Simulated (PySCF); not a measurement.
A species of formula C3H7N has this rotational fingerprint, computed with PBE0-D3(BJ)/def2-SVP geometry optimisation, gas phase in PySCF:

```
Rotational constants : A = 9741, B = 8520, C = 4818 MHz
Dipole components    : |μa| = 1.38 D, |μb| = 1.90 D, |μc| = 0.00 D
Inertial defect      : -6.30 u·Å²
κ                    : 0.50
```

**Question.** Which candidate fits, each taken in the one conformer that was computed?
A. `[CH2:1]=[CH:2][CH2:3][NH2:4]` with C1–C2–C3–N4 128°, C2–C3–N4–H -68° and 174°
B. `[H]/[N:4]=[CH:3]\[CH2:2][CH3:1]` with C1–C2–C3–N4 122°
C. 2-methylaziridine, `C[C@@H]1CN1`
D. 2-propanimine (`CC(C)=N`)

**Answer.** D. It is CC(C)=N, an asymmetric top, point group Cs. The candidates at the same level (rigid rotor, commonest isotopes):

| SMILES | A (MHz) | B (MHz) | C (MHz) | μa (D) | μb (D) | μc (D) | Δ (u·Å²) | point group | rotor |
| --- | --- | --- | --- | --- | --- | --- | --- | --- | --- |
| [H]/N=C\CC | 24129 | 4259 | 4136 | 2.28 | 1.00 | 0.09 | -17.41 | C1 | near-prolate asymmetric top |
| C=CCN | 25981 | 4237 | 4104 | 0.45 | 0.85 | 0.88 | -15.60 | C1 | near-prolate asymmetric top |
| C[C@@H]1CN1 | 17003 | 6570 | 5851 | 1.28 | 0.86 | 0.92 | -20.28 | C1 | asymmetric top |
| CC(C)=N | 9741 | 8520 | 4818 | 1.38 | 1.90 | 0.00 | -6.30 | Cs | asymmetric top |

`C[C@@H]1CN1` has A 75 % too high; `[H]/N=C\CC` has A 148 % too high; `C=CCN` has A 167 % too high. In the right answer the mirror of this Cs structure is the ab plane, so μc vanishes by symmetry. No structure here is proved a minimum.

Cost: 4 timed runs behind this (PBE0-D3(BJ)/def2-SVP geometry optimisation; inputs of 11 atoms) took 21 to 29 s of wall time each, on one thread of various Arm Neoverse and Intel Xeon processors (where recorded). Some hosts were shared, so the times are rough.
